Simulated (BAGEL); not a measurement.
**FCI/STO-3G (density fitting with qzvpp-jkfit) run of AlCl (aluminium monochloride)**

What is the vertical singlet–triplet gap of AlCl (aluminium monochloride) at FCI/STO-3G (density fitting with qzvpp-jkfit)? 

The results are computed with BAGEL 1.2.2.

11 further runs of the same task are left out: 11 set aside as unsound or not needed.

### 1 The molecule

The species is AlCl (2 atoms), meant as a singlet with charge 0. As SMILES, `[Al][Cl]`. Geometry: the measured bond length.

Bond lengths: Al1–Cl2 2.130 Å.

### 2 A single-point energy at FCI/STO-3G (density fitting with qzvpp-jkfit)

The input, fci.json:

```json
{ "bagel": [

{
  "title": "molecule",
  "basis": "sto-3g",
  "df_basis": "qzvpp-jkfit",
  "angstrom": true,
  "geometry": [
    { "atom": "Al", "xyz": [    0.000000,    0.000000,    0.000000 ] },
    { "atom": "Cl", "xyz": [    0.000000,    0.000000,    2.130113 ] }
  ]
},
{
  "title": "hf"
},
{
  "title": "fci",
  "nstate": 1,
  "ncore": 10
}

]}
```

Started as:

```sh
$ BAGEL_NUM_THREADS=1 BAGEL fci.json > fci.out
```

The program printed:

```text
* using 1 threads per process

  ===============================================================
  ===============================================================

  *** Geometry ***

  { "atom" : "Al", "xyz" : [      0.000000,      0.000000,      0.000000 ] },
  { "atom" : "Cl", "xyz" : [      0.000000,      0.000000,      4.025330 ] },

  Number of auxiliary basis functions:      256

  Since a DF basis is specified, we compute 2- and 3-index integrals:
    o Being stored without compression. Storage requirement is 0.001 GB

  Number of basis functions:       18
  Number of electrons      :       30

    * METHOD: MOLECULE                             0.04

  *** RHF ***

  === Nuclear Repulsion ===
    54.9023284483

      * DIIS with orbital gradients will be used.

  === RHF iteration (sto-3g) ===
      0       -693.62649145          0.01177270           0.00
      1       -693.65675113          0.00142030           0.00
      2       -693.65708220          0.00026517           0.00
      3       -693.65710414          0.00007240           0.00
      4       -693.65710580          0.00000958           0.00
      5       -693.65710582          0.00000024           0.00
      6       -693.65710582          0.00000003           0.00
      7       -693.65710582          0.00000000           0.00
    * SCF iteration converged.

    * Permanent dipole moment:
           (    0.000000,     0.000000,     1.691233) a.u.

    * METHOD: HF                                   0.05

  ---------------------------
        FCI calculation
  ---------------------------

  Performs exactly the same way as Knowles & Handy 1984 CPL

  o alpha-beta strings
      length:           112
  o size of the space
      determinant space:  3136
      spin-adapted space: 1176

  o single displacement lists (alpha)
      length:          1120
  o single displacement lists (beta)
      length:          1120

     guess   0:   closed 11111...             open ........

  === FCI iteration ===

      0  0      -693.65710582     3.28e-03      0.00
      1  0      -693.69306711     1.16e-03      0.00
      2  0      -693.69534324     4.34e-04      0.00
      3  0      -693.69566276     1.39e-04      0.00
      4  0      -693.69569198     5.46e-05      0.00
      5  0      -693.69569537     1.49e-05      0.00
      6  0      -693.69569576     4.58e-06      0.00
      7  0      -693.69569578     1.15e-06      0.00
      8  0      -693.69569578     2.62e-07      0.00
      9  0      -693.69569578     7.06e-08      0.00
     10  0      -693.69569578     1.92e-08      0.00
     11  0      -693.69569578     6.21e-09      0.00
     12  0      -693.69569578     1.86e-09      0.00
     13  0      -693.69569578     4.24e-10      0.00
     14  0      -693.69569578     1.12e-10      0.00
     15  0 *    -693.69569578     2.93e-11      0.00

     * ci vector, state   0, <S^2> = 0.0000
       22222...    -0.9749972475
       2222.2..     0.1012447038
       2222..2.     0.1012447038
       2222...2     0.0665326411
       2b22a2..    -0.0581962345
       2a22b2..    -0.0581962345
       2a22b.2.    -0.0581962345
       2b22a.2.    -0.0581962345

    * METHOD: FCI                                  0.02

  ===============================================================
```

Wall time 0.28 s (1 thread of Arm Neoverse V2, shared host).

### 3 The triplet at the same level

The input, calc.json:

```json
{ "bagel": [

{
  "title": "molecule",
  "basis": "sto-3g",
  "df_basis": "qzvpp-jkfit",
  "angstrom": "true",
  "geometry": [
    { "atom": "Al", "xyz": [    0.000000,    0.000000,    0.000000 ] },
    { "atom": "Cl", "xyz": [    0.000000,    0.000000,    2.130113 ] }
  ]
},
{ "title": "hf" },
{ "title": "fci", "nstate": 1, "charge": 0, "ncore": 10, "nspin": 2 }

]}
```

Started as:

```sh
$ BAGEL_NUM_THREADS=1 BAGEL calc.json > calc.out
```

The program printed:

```text
* using 1 threads per process

  ===============================================================
  ===============================================================

  *** Geometry ***

  { "atom" : "Al", "xyz" : [      0.000000,      0.000000,      0.000000 ] },
  { "atom" : "Cl", "xyz" : [      0.000000,      0.000000,      4.025330 ] },

  Number of auxiliary basis functions:      256

  Since a DF basis is specified, we compute 2- and 3-index integrals:
    o Being stored without compression. Storage requirement is 0.001 GB

  Number of basis functions:       18
  Number of electrons      :       30

    * METHOD: MOLECULE                             0.04

  *** RHF ***

  === Nuclear Repulsion ===
    54.9023284483

      * DIIS with orbital gradients will be used.

  === RHF iteration (sto-3g) ===
      0       -693.62649145          0.01177270           0.00
      1       -693.65675113          0.00142030           0.00
      2       -693.65708220          0.00026517           0.00
      3       -693.65710414          0.00007240           0.00
      4       -693.65710580          0.00000958           0.00
      5       -693.65710582          0.00000024           0.00
      6       -693.65710582          0.00000003           0.00
      7       -693.65710582          0.00000000           0.00
    * SCF iteration converged.

    * Permanent dipole moment:
           (    0.000000,     0.000000,     1.691233) a.u.

    * METHOD: HF                                   0.06

  ---------------------------
        FCI calculation
  ---------------------------

  Performs exactly the same way as Knowles & Handy 1984 CPL

  o alpha-beta strings
      length:            98
  o size of the space
      determinant space:  1960
      spin-adapted space: 1512

  o single displacement lists (alpha)
      length:           504
  o single displacement lists (beta)
      length:          1400

     guess   0:   closed 1111....             open ....11..

  === FCI iteration ===

      0  0      -693.49149782     3.94e-03      0.00
      1  0      -693.52187080     1.76e-03      0.00
      2  0      -693.52601573     7.13e-04      0.00
      3  0      -693.52658271     2.97e-04      0.00
      4  0      -693.52667809     1.24e-04      0.00
      5  0      -693.52669278     4.76e-05      0.00
      6  0      -693.52669489     1.64e-05      0.00
      7  0      -693.52669509     4.66e-06      0.00
      8  0      -693.52669510     1.64e-06      0.00
      9  0      -693.52669510     5.78e-07      0.00
     10  0      -693.52669510     1.59e-07      0.00
     11  0      -693.52669510     4.05e-08      0.00
     12  0      -693.52669510     1.32e-08      0.00
     13  0      -693.52669510     3.62e-09      0.00
     14  0      -693.52669510     1.17e-09      0.00
     15  0      -693.52669510     3.42e-10      0.00
     16  0      -693.52669510     1.25e-10      0.00
     17  0 *    -693.52669510     4.30e-11      0.00

     * ci vector, state   0, <S^2> = 2.0000
       2222aa..    -0.9672310207
       2a222a..     0.2156767597
       2a22ba.a    -0.0556991959

    * METHOD: FCI                                  0.02

  ===============================================================
```

It took 0.26 s on 1 thread of Arm Neoverse V2, shared host.

### 4 Summary of results

At FCI/STO-3G (density fitting with qzvpp-jkfit), 10 core orbitals frozen:

| quantity | value |
| --- | --- |
| singlet: total energy | -693.69570 Eh |
| triplet: total energy | -693.52670 Eh |
| vertical energy of the triplet above the singlet | 4.599 eV |

In words: At this shape the triplet lies 4.60 eV (106 kcal/mol) above the singlet. In a minimal basis such a difference can be off by several eV, whatever the method.
